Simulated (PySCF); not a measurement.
# One shape, several levels: singlet [CClF2]+

We compute a comparison of 4 runs (B2PLYP/STO-6G, M06-2X/STO-6G, wB97X-V/STO-6G, NEVPT2(2,2)/STO-6G) of singlet [CClF2]+. The job is set up through a Python script.

Program for the calculation: PySCF 2.14.0.

12 further runs of the same task are left out: 7 that didn't finish, 5 set aside as unsound or not needed.

## Step 1: The molecule

[CClF2]+: 4 atoms, total charge +1, spin state singlet. SMILES of the parent species: `F[C](F)Cl`. Geometry: relaxed at PBE0-D4/def2-TZVP. That shape belongs to the parent species and isn't relaxed for this state.

Bond lengths: F1–C2 1.315 Å, C2–F3 1.315 Å, C2–Cl4 1.719 Å. Angles: F1–C2–F3 110.6°, F1–C2–Cl4 114.1°, F3–C2–Cl4 114.1°.

## Step 2: The energy at B2PLYP/STO-6G (run 1)

Input file run.py:

```python
from pyscf import gto, dft, mp

system = gto.M(
    atom='''
F      0.049511     0.319931     2.446439
C     -0.435771    -0.359426     0.106581
F      1.082813    -2.193405    -0.602067
Cl    -0.591484     2.118761    -1.989315
''',
    max_memory=1860,
    spin=0,
    basis='sto-6g',
    verbose=4,
    charge=1,
    unit='bohr',
)

mf = dft.RKS(system)
mf.xc = '0.53*HF + 0.47*B88, 0.73*LYP'
mf.conv_tol = 1e-10
mf.grids.level = 5
mf.kernel()
if not mf.converged:
    mf = mf.newton().run(mf.mo_coeff, mf.mo_occ)

pt = mp.MP2(mf, frozen=8).run()
e_tot = mf.e_tot + 0.27 * pt.e_corr
print('PT2 part  %.8f' % (0.27 * pt.e_corr))
print('E(%s) = %.9f' % ('B2PLYP', e_tot))
```

On the command line:

```bash
$ OMP_NUM_THREADS=1 python run.py
```

Log:

```text
PySCF version 2.14.0

[... 76 lines left out ...]
converged SCF energy = -694.427953505643
[... 1 line left out ...]
******** <class 'pyscf.mp.mp2.RMP2'> ********
nocc = 12, nmo = 16
frozen orbitals 8
E(RMP2) = -694.649754642213  E_corr = -0.221801136569342
E(SCS-RMP2) = -694.647451796247  E_corr = -0.219498290603805
E_corr(same-spin) = -0.0538420076300833
E_corr(oppo-spin) = -0.167959128939259
PT2 part  -0.05988631
E(B2PLYP) = -694.487839813
```

Wall time 4.5 s (1 thread of Arm Neoverse V2, shared host); peak memory 0.22 GiB.

## Step 3: A single-point energy at M06-2X/STO-6G (run 2)

Input file run.py:

```python
from pyscf import gto, dft

mol = gto.Mole()
mol.atom = [
    ('F', (0.026200, 0.169300, 1.294600)),
    ('C', (-0.230600, -0.190200, 0.056400)),
    ('F', (0.573000, -1.160700, -0.318600)),
    ('Cl', (-0.313000, 1.121200, -1.052700)),
]
mol.verbose = 3
mol.basis = 'sto-6g'
mol.charge = 1
mol.max_memory = 1860
mol.spin = 0
mol.build()

mf = dft.RKS(mol)
mf.xc = 'm06-2x'
mf.conv_tol = 1e-10
mf.grids.level = 5
mf.kernel()
if not mf.converged:
    mf = mf.newton().run(mf.mo_coeff, mf.mo_occ)

e_final = mf.e_tot
print(f'total energy: {e_final:.8f} hartree')
```

On the command line:

```bash
$ OMP_NUM_THREADS=1 python run.py
```

Log:

```text
converged SCF energy = -694.826195599054
total energy: -694.82619560 hartree
```

Run time: 5.7 s. Hardware: 1 thread of Arm Neoverse V2, shared host; peak memory 0.22 GiB.

Run 3 isn't shown in full; the table further down has it.

## Step 4: A single-point energy at NEVPT2(2,2)/STO-6G (run 4)

Input file mol.xyz:

```xyz
4
CClF2
F      0.026200     0.169300     1.294600
C     -0.230600    -0.190200     0.056400
F      0.573000    -1.160700    -0.318600
Cl    -0.313000     1.121200    -1.052700
```

Input file run.py:

```python
import numpy
from pyscf import gto, scf, mp, mcscf, mrpt

mol = gto.Mole()
mol.atom = 'mol.xyz'
mol.verbose = 3
mol.spin = 0
mol.max_memory = 1860
mol.basis = 'sto-6g'
mol.charge = 1
mol.build()

hf = mol.RHF()
hf.conv_tol = 1e-10
hf.kernel()
if not hf.converged:
    hf = hf.newton().run(hf.mo_coeff, hf.mo_occ)

pt = mp.MP2(scf.addons.convert_to_uhf(hf)).run()
noons, natorbs = mcscf.addons.make_natural_orbitals(pt)
print('natural occupations', numpy.round(noons[:40], 4))
cas = mcscf.CASSCF(hf, 2, 2)
cas.fix_spin_(ss=0.0)
cas.natorb = True
cas.kernel(natorbs)
e_pt2 = mrpt.NEVPT(cas).kernel()
energy = cas.e_tot + e_pt2
print('E = %.10f Eh' % energy)
```

On the command line:

```bash
$ OMP_NUM_THREADS=1 python run.py
```

Log:

```text
converged SCF energy = -693.32138058963
E(UMP2) = -693.466544941275  E_corr = -0.145164351644463
E(SCS-UMP2) = -693.466536301017  E_corr = -0.145155711386653
natural occupations [2.     2.     2.     2.     2.     2.     2.     2.     1.9992 1.9991
 1.9988 1.9977 1.995  1.9949 1.9902 1.9857 1.9811 1.9717 1.9697 1.9694
 0.062  0.0292 0.0284 0.0281]
CASSCF energy = -693.346546583277
CASCI E = -693.346546583277  E(CI) = -2.88109474059002  S^2 = 0.0000000
Sr    (-1)',   E = 0.00000000000437
Si    (+1)',   E = 0.00000000000451
Sijrs (0)  ,   E = -0.07179831937440
Sijr  (+1) ,   E = -0.01701828623963
Srsi  (-1) ,   E = -0.00190289982480
Srs   (-2) ,   E = -0.00017900455912
Sij   (+2) ,   E = -0.00218490871547
Sir   (0)' ,   E = -0.02470166491864
Nevpt2 Energy = -0.117785083623186
E = -693.4643316669 Eh
```

It took 1.4 s on 1 thread of Arm Neoverse V2, shared host; peak memory 0.12 GiB.

## Step 5: The series

```tsv
run	level	frozen core orbitals	nlc grid	energy (Eh)	HOMO energy (eV)	LUMO energy (eV)	HOMO–LUMO gap (eV)	wall time
1	B2PLYP/STO-6G	8	–	-694.487840	-18.20	-9.99	8.22	4.5 s
2	M06-2X/STO-6G	–	–	-694.826196	-18.17	-10.36	7.80	5.7 s
3	wB97X-V/STO-6G	–	1	-694.824846	-19.15	-8.92	10.23	25 s
4	NEVPT2(2,2)/STO-6G	–	–	-693.464332	-20.68	-7.41	13.27	1.4 s
```

## Step 6: Outcome

| quantity | value |
| --- | --- |
| run 4: total energy | -693.46433 Eh |
| run 4: HOMO energy (Hartree–Fock orbitals) | -20.68 eV |
| run 4: LUMO energy (Hartree–Fock orbitals) | -7.41 eV |
| run 4: HOMO–LUMO gap (Hartree–Fock orbitals) | 13.27 eV |

In words: Over runs 1, 2, 3 the HOMO–LUMO gap runs from 7.80 eV (M06-2X/STO-6G) to 10.23 eV (wB97X-V/STO-6G). Totals of different functionals can't be ranked against each other. In runs 1, 2, 3, 4 the basis is minimal, so the values are rough. All runs together took 36 s, the longest 25 s.
